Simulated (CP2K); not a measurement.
# C2HCl2O− (SMILES [O-]C=C(Cl)Cl) at PM3

Aim: the vertical singlet–triplet gap of C2HCl2O− at PM3, from 2 runs. 

The calculation is run with CP2K 2026.2.

1 further run of the same task is left out (it didn't finish).

## (1) The molecule

C2HCl2O−: 6 atoms, total charge -1, spin state singlet. SMILES: `[O-]C=C(Cl)Cl`. The coordinates come from a GFN2-xTB relaxation.

Bond lengths: O1–C2 1.247 Å, C2–C3 1.359 Å, C3–Cl4 1.743 Å, C3–Cl5 1.748 Å, C2–H6 1.120 Å. Angles: O1–C2–C3 128.7°, C2–C3–Cl4 124.5°, C2–C3–Cl5 121.9°, Cl4–C3–Cl5 113.6°, O1–C2–H6 119.8°, C3–C2–H6 111.5°.

## (2) The energy at PM3

molecule.inp

```
&GLOBAL
  PROJECT molecule
  RUN_TYPE ENERGY
  PRINT_LEVEL MEDIUM
&END GLOBAL
&FORCE_EVAL
  METHOD QS
  &DFT
    CHARGE -1
    &QS
      METHOD PM3
      EPS_DEFAULT 1.0E-10
      &SE
        &COULOMB
          CUTOFF [angstrom] 50
          RC_RANGE [angstrom] 0
        &END COULOMB
        &EXCHANGE
          CUTOFF [angstrom] 50
          RC_RANGE [angstrom] 0
        &END EXCHANGE
      &END SE
    &END QS
    &POISSON
      PERIODIC NONE
      POISSON_SOLVER ANALYTIC
    &END POISSON
    &SCF
      SCF_GUESS ATOMIC
      EPS_SCF 1.0E-07
      MAX_SCF 100
      ADDED_MOS 4
      &DIAGONALIZATION
        ALGORITHM STANDARD
      &END DIAGONALIZATION
      &MIXING
        METHOD DIRECT_P_MIXING
        ALPHA 0.4
      &END MIXING
    &END SCF
    &PRINT
      &MOMENTS
        PERIODIC F
        REFERENCE COM
        MAX_MOMENT 1
      &END MOMENTS
      &MO ON
        ENERGIES T
        OCCUPATION_NUMBERS T
        NDIGITS 6
        &EACH
          QS_SCF 0
        &END EACH
        ADD_LAST NUMERIC
      &END MO
      &HIRSHFELD OFF
      &END HIRSHFELD
    &END PRINT
  &END DFT
  &SUBSYS
    &CELL
      ABC 17.6 19.2 19
      PERIODIC NONE
    &END CELL
    &COORD
      O      0.091830    -1.376950     1.254740
      C      0.211190    -0.252720     0.728900
      C     -0.161480     0.147060    -0.514860
      Cl    -0.916760    -0.885260    -1.698710
      Cl     0.097420     1.781980    -1.077070
      H      0.677810     0.585890     1.307000
    &END COORD
    &TOPOLOGY
      &CENTER_COORDINATES
      &END CENTER_COORDINATES
    &END TOPOLOGY
  &END SUBSYS
&END FORCE_EVAL
```

Command:

```console
$ OMP_NUM_THREADS=1 cp2k.psmp -i molecule.inp > molecule.out 2>&1
```

Output, shortened:

```text
CP2K| version string:                                       CP2K version 2026.2
[...]
 GLOBAL| Method name                                                        CP2K
[...]
 GLOBAL| Run type                                                         ENERGY
[...]
                             - Atoms:                                          6
[...]
                             - Spherical basis functions:                     21
[...]
 Number of electrons:                                                         30
[...]
     1 P_Mix/Diag. 0.40E+00    0.0     0.70803950       -38.4725610741 -3.85E+01
[...]
    20 DIIS/Diag.  0.38E-07    0.0     0.00000008       -43.3800683557 -1.07E-13
  *** SCF run converged in    20 steps ***
  Core-core repulsion energy [eV]:                           1887.99994518113886
  Core Hamiltonian energy [eV]:                             -1857.68804055387841
  Two-electron integral energy [eV]:                        -2421.48719275829080
  Electronic energy [eV]:                                   -3068.43163693302358
  Total energy [eV]:                                        -1180.43169175188473
  Atomic reference energy [eV]:                              1177.44256929711037
  Heat of formation [kcal/mol]:                               -68.93080680510283
[...]
 SE_DIPOLE| Moment [Debye]          0.34573726      -3.11482427       3.24436543
 SE_DIPOLE| Derivative [a.u.]       0.00000000       0.00000000       0.00000000
 ENERGY| Total FORCE_EVAL ( QS ) energy [hartree]            -43.380068355747085
[...]
```

Run time: 0.26 s. Hardware: 1 thread of Arm Neoverse V1, shared host.

## (3) The triplet

mol.inp

```
&GLOBAL
  PROJECT mol
  RUN_TYPE ENERGY
  PRINT_LEVEL MEDIUM
&END GLOBAL

&FORCE_EVAL
  METHOD Quickstep
  &DFT
    CHARGE -1
    MULTIPLICITY 3
    UNRESTRICTED_KOHN_SHAM T
    &QS
      METHOD PM3
      EPS_DEFAULT 1.0E-10
      &SE
        &COULOMB
          CUTOFF [angstrom] 50
          RC_RANGE [angstrom] 0
        &END COULOMB
        &EXCHANGE
          CUTOFF [angstrom] 50
          RC_RANGE [angstrom] 0
        &END EXCHANGE
      &END SE
    &END QS
    &POISSON
      PERIODIC NONE
      POISSON_SOLVER ANALYTIC
    &END POISSON
    &SCF
      SCF_GUESS ATOMIC
      EPS_SCF 1.0E-07
      MAX_SCF 80
      ADDED_MOS 8
      &DIAGONALIZATION
        ALGORITHM STANDARD
      &END DIAGONALIZATION
      &MIXING
        METHOD DIRECT_P_MIXING
        ALPHA 0.4
      &END MIXING
    &END SCF
    &PRINT
      &MOMENTS
        PERIODIC F
        REFERENCE COM
        MAX_MOMENT 1
      &END MOMENTS
      &MO ON
        ENERGIES T
        OCCUPATION_NUMBERS T
        NDIGITS 6
        &EACH
          QS_SCF 0
        &END EACH
        ADD_LAST NUMERIC
      &END MO
      &HIRSHFELD OFF
      &END HIRSHFELD
    &END PRINT
  &END DFT
  &SUBSYS
    &CELL
      ABC 17.6 19.2 19
      PERIODIC NONE
    &END CELL
    &COORD
      O      0.091830    -1.376950     1.254740
      C      0.211190    -0.252720     0.728900
      C     -0.161480     0.147060    -0.514860
      Cl    -0.916760    -0.885260    -1.698710
      Cl     0.097420     1.781980    -1.077070
      H      0.677810     0.585890     1.307000
    &END COORD
    &TOPOLOGY
      &CENTER_COORDINATES
      &END CENTER_COORDINATES
    &END TOPOLOGY
  &END SUBSYS
&END FORCE_EVAL
```

Command:

```console
$ OMP_NUM_THREADS=1 cp2k.psmp -i mol.inp -o mol.out
```

Output, shortened:

```text
CP2K| version string:                                       CP2K version 2026.2
[...]
 GLOBAL| Method name                                                        CP2K
[...]
 GLOBAL| Run type                                                         ENERGY
[...]
 *** WARNING in qs_environment.F:2191 :: More ADDED_MOs requested for beta ***
 *** spin than available.                                                  ***
 *** WARNING in qs_environment.F:2210 :: More added MOs requested than     ***
 *** available. The full set of unoccupied MOs will be used. Use           ***
 *** 'ADDED_MOS -1' to always use all available MOs and to get rid of this ***
[...]
                             - Atoms:                                          6
[...]
                             - Spherical basis functions:                     21
[...]
 Number of electrons:                                                         16
[...]
     1 P_Mix/Diag. 0.40E+00    0.0     0.42670208       -38.4725610741 -3.85E+01
[...]
    47 DIIS/Diag.  0.69E-07    0.0     0.00000010       -43.3358175492 -9.95E-14
  *** SCF run converged in    47 steps ***
  Core-core repulsion energy [eV]:                           1887.99994518113886
  Core Hamiltonian energy [eV]:                             -1859.71604207518021
  Two-electron integral energy [eV]:                        -2415.02293834818738
  Electronic energy [eV]:                                   -3067.22751124927390
  Total energy [eV]:                                        -1179.22756606813527
  Atomic reference energy [eV]:                              1177.44256929711037
  Heat of formation [kcal/mol]:                               -41.16300667933988
[...]
 SE_DIPOLE| Moment [Debye]         -0.29226590      -0.51401806      -0.36781559
 SE_DIPOLE| Derivative [a.u.]       0.00000000       0.00000000       0.00000000
 ENERGY| Total FORCE_EVAL ( QS ) energy [hartree]            -43.335817549169327
[...]
```

It took 0.36 s on 1 thread of Arm Neoverse V1, shared host.

## (4) What came out

At PM3:

| quantity | value |
| --- | --- |
| singlet: total energy | -43.38007 Eh |
| singlet: HOMO energy | -2.73 eV |
| singlet: LUMO energy | 6.05 eV |
| singlet: HOMO–LUMO gap | 8.78 eV |
| singlet: heat of formation | -68.9 kcal/mol |
| triplet: total energy | -43.33582 Eh |
| triplet: HOMO energy (highest over α and β) | -1.63 eV |
| triplet: LUMO energy (lowest over α and β) | 4.25 eV |
| triplet: heat of formation | -41.2 kcal/mol |
| vertical energy of the triplet above the singlet | 1.204 eV |

In words: At this shape the triplet lies 1.20 eV (116 kJ/mol) above the singlet.
